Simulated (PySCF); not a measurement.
Isomers of C3H2ClF, mass 91.983 u with the commonest isotopes. Method: PySCF, PBE0-D3(BJ)/def2-SVP geometry optimisation, gas phase. One conformer each, none proved a minimum here; rigid rotors.

Question: Order these by dipole moment, largest first.
A. `FC1=C(Cl)C1`
B. `FC1=C[C@H]1Cl`
C. `C#C[C@H](F)Cl`
D. `F[C@@H]1C=C1Cl`
E. `FC1(Cl)C=C1`

Answer: E (2.86 D), B (2.20 D), C (2.00 D), D (1.83 D), A (0.65 D).

Question: Order these by radius of gyration √(Σ m r²/M), largest first.
A. `FC1(Cl)C=C1`
B. `FC1=C(Cl)C1`
C. `C#C[C@H](F)Cl`
D. `FC1=C[C@H]1Cl`

Answer: B (1.711 Å), D (1.651 Å), C (1.619 Å), A (1.458 Å).

Question: Order these by out-of-plane moment Σ m c² = (Ia + Ib − Ic)/2, smallest first.
A. `F[C@@H]1C=C1Cl`
B. `C=C=C(F)Cl` (1-chloro-1-fluoroallene)
C. `C#C[C@H](F)Cl`
D. `C1C(C=1)(F)Cl`
E. `FC1=C[C@H]1Cl`

Answer: B (1.76 u·Å²), C (5.74 u·Å²), A (7.07 u·Å²), E (8.85 u·Å²), D (15.50 u·Å²).

| SMILES | point group | Ia (u·Å²) | Ib (u·Å²) | Ic (u·Å²) | κ | μa (D) | μb (D) | μc (D) |
| --- | --- | --- | --- | --- | --- | --- | --- | --- |
| C#C[C@H](F)Cl | C1 | 80.17 | 166.57 | 235.25 | -0.57 | 1.56 | 0.62 | 1.07 |
| FC1=C[C@H]1Cl | C1 | 52.55 | 207.00 | 241.86 | -0.91 | 1.39 | 1.67 | 0.35 |
| F[C@@H]1C=C1Cl | C1 | 48.18 | 213.73 | 247.78 | -0.92 | 0.48 | 1.66 | 0.58 |
| C=C=C(F)Cl | Cs | 74.93 | 178.50 | 249.91 | -0.66 | 1.58 | 0.87 | 0.00 |
| FC1=C(Cl)C1 | Cs | 50.86 | 220.02 | 267.45 | -0.90 | 0.03 | 0.65 | 0.00 |
| FC1(Cl)C=C1 | Cs | 74.19 | 136.91 | 180.10 | -0.56 | 2.20 | 1.83 | 0.00 |

Run times: 6 timed runs behind this (PBE0-D3(BJ)/def2-SVP geometry optimisation; inputs of 7 atoms) took 11 to 22 s of wall time each (median 19 s), on one thread (processor not recorded).
